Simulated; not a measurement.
The input, for the program:

```yaml
crystal:
  periodic: [false, false, false]
  atoms:
    - {symbol: Al, position_ang: [0.000000, -0.205088, 2.032524]}
    - {symbol: Ga, position_ang: [0.000000, 0.111802, -0.338783]}
    - {symbol: O, position_ang: [0.000000, -0.204871, -2.144071]}
    - {symbol: H, position_ang: [0.000000, 1.008195, 3.059873]}
basis:
  gaussian: {orbitals: cc-pVDZ}
magnetization: {spin_polarized: false, initial_magnetization: 1}
correlation: {method: ccsd_t, electrons: outside_noble_gas}
output: {forces: true}
```

```sh
$ dft run in.yaml --threads 1 --pin off --events-out ev --progress --plain --max-ram 2393MiB
```

Problem. Roughly how long does this take on 1 thread of Arm Neoverse V2, shared host, and how much host memory?

Solution. 56 s wall and 0.21 GiB.

```
675 factors; integrals over basis functions are off by at most 1.1e-3 eV
mean field evaluation 1: about -60956.6052 eV, gradient 5.7e1 eV
mean field evaluation 2: about -60956.6130 eV, gradient 5.7e1 eV
mean field evaluation 4: about -60964.9437 eV, gradient 1.7e1 eV
mean field evaluation 8: about -60966.4702 eV, gradient 4.2e-1 eV
mean field evaluation 16: about -60966.4740 eV, gradient 1.9e-6 eV
mean field evaluation 32: about -60966.5140 eV, gradient 2.1e-6 eV
mean field evaluation 64: about -60964.4483 eV, gradient 2.8e-6 eV
mean field evaluation 96: about -60955.6672 eV, gradient 4.3e1 eV
mean field evaluation 128: about -60964.4822 eV, gradient 3.8e-1 eV
mean field evaluation 160: about -60960.7648 eV, gradient 1.2e1 eV
...
mean field -60966.70331480 eV, -2240.4850221032 hartree, gradient 4.3e-6 eV, S^2 0.750000; 18 other end points of the search recorded, 0 dependent functions left out
...
mean field evaluation 1408: about -60967.2126 eV, gradient 6.0e-1 eV
mean field evaluation 1440: about -60966.8290 eV, gradient 2.3e-1 eV
mean field evaluation 1472: about -60967.2422 eV, gradient 2.1e-6 eV
mean field evaluation 1504: about -60967.1990 eV, gradient 1.3e-1 eV
determinant -60966.70331480 eV, -2240.4850221032 hartree, with singles and doubles -60974.90620653 eV, -2240.7864728140 hartree
determinant -60966.51402042 eV, -2240.4780656629 hartree, with singles and doubles -60974.42237706 eV, -2240.7686924092 hartree
determinant -60966.47402767 eV, -2240.4765959564 hartree, with singles and doubles -60975.55661869 eV, -2240.8103750200 hartree
determinant -60965.86702124 eV, -2240.4542888817 hartree, with singles and doubles -60975.50050373 eV, -2240.8083128335 hartree
determinant -60965.14483944 eV, -2240.4277491899 hartree, with singles and doubles -60974.40801275 eV, -2240.7681645303 hartree
determinant -60964.82625309 eV, -2240.4160413575 hartree, with singles and doubles -60973.70402983 eV, -2240.7422936353 hartree
determinant -60964.44830377 eV, -2240.4021519761 hartree, with singles and doubles -60972.32557322 eV, -2240.6916362893 hartree
determinant -60966.47402767 eV, -2240.4765959564 hartree, with singles and doubles -60975.56535761 eV, -2240.8106961695 hartree
determinant -60965.86702124 eV, -2240.4542888817 hartree, with singles and doubles -60975.55419889 eV, -2240.8102860940 hartree
determinant -60965.80308689 eV, -2240.4519393377 hartree, with singles and doubles -60975.33461952 eV, -2240.8022167009 hartree
determinant -60965.80308689 eV, -2240.4519393377 hartree, with singles and doubles -60975.51884833 eV, -2240.8089869850 hartree
unrestricted determinant -60967.44874638 eV, -2240.5124162084 hartree, S^2 1.6909
20 core orbitals not correlated: weight in the atoms' cores, before any rotation towards them, 0.922 or more for the frozen orbitals, at most 0.077 for the correlated occupied ones
reference -60966.47402767 eV, -2240.4765959564 hartree; 7, 6 occupied and 37, 38 virtual orbitals, 675 factors
second order -8.92970541 eV of doubles, -0.02631913 eV of singles
cycle   1  -9.09132845 eV  change    1.5e-6 eV  update   4.5e-6
cycle   2  -9.09133115 eV  change   -2.7e-6 eV  update   3.5e-6
cycle   3  -9.09132960 eV  change    1.5e-6 eV  update   3.0e-6
cycle   4  -9.09133060 eV  change   -1.0e-6 eV  update   1.6e-6
cycle   5  -9.09133074 eV  change   -1.4e-7 eV  update   7.5e-7
cycle   6  -9.09133093 eV  change   -1.9e-7 eV  update   5.6e-7
perturbative correction -0.60348770 eV, -0.0221777640 hartree
the calculation of the forces begins
Total energy: -60976.16884630 eV, -2240.8328739698 hartree
Atom 0 at     0.000000    -0.205088     2.032524 Å, force    -0.000000    -0.210885     1.196881 eV/Å
Atom 1 at     0.000000     0.111802    -0.338783 Å, force     0.000000    -0.487295    -4.372983 eV/Å
Atom 2 at     0.000000    -0.204871    -2.144071 Å, force     0.000000     0.608972     3.102890 eV/Å
Atom 3 at     0.000000     1.008195     3.059873 Å, force     0.000000     0.089208     0.073212 eV/Å
Dipole moment:     0.000000     0.022038     1.020053 e Å
```

Forces (eV/Å):
```
Al   0.000 -0.211  1.197
Ga   0.000 -0.487 -4.373
O    0.000  0.609  3.103
H    0.000  0.089  0.073
```

The determinant lies 0.23 eV above the lowest one of its kind in the log. The T1 diagnostic is 0.062.
